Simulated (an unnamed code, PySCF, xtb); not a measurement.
Homolysis of single bonds, series silaethenyl-X. All species are isolated molecules in the gas phase. One relaxed conformer stands for each flexible species; it need not be the lowest. Strings in code marks are SMILES.

Quantity: homolytic bond dissociation enthalpy at 298 K (no spin–orbit term), in kcal/mol. The restricted reference of `C=[SiH]C(C)C` and `C=[SiH]C(=O)O` is unstable towards unrestricted orbitals. Thermal and zero-point terms are GFN2-xTB rigid-rotor harmonic values (xtb).

Level 1: frozen-core CCSD(T)/def2-TZVPP // PBE0-D3(BJ)/def2-TZVP (unnamed code)
Level 2: PBE-D3(BJ)/def2-TZVP // PBE0-D3(BJ)/def2-TZVP (PySCF)
Level 3: SVWN5/6-31G* // PBE0-D3(BJ)/def2-TZVP (PySCF)
Level 4: HF/def2-TZVPP // PBE0-D3(BJ)/def2-TZVP (unnamed code)

```json
[
 {"species": "O–C bond of `C=[SiH]OC` (C–Si–O–C torsion 0°), giving `C=[SiH][O]` and `[CH3]`", "level 1": "61.5", "level 2": "61.9", "level 3": "83.9", "level 4": "34.8"},
 {"species": "C–C bond of `C=[SiH]C(C)C` (C–Si–C–C torsion 1°), giving `C=[SiH][CH]C` (C–Si–C–C torsion 0°) and `[CH3]`", "level 1": "75.1", "level 2": "72.6", "level 3": "92.6", "level 4": "40.2"},
 {"species": "C–O bond of `C=[SiH]C(=O)O` (C–Si–C–O torsion 0°, Si–C–O–H torsion -180°), giving `C=[SiH][C]=O` (C–Si–C–O torsion 104°) and `[OH]`", "level 1": "97.6", "level 2": "99.0", "level 3": "126.1", "level 4": "57.3"}
]
```
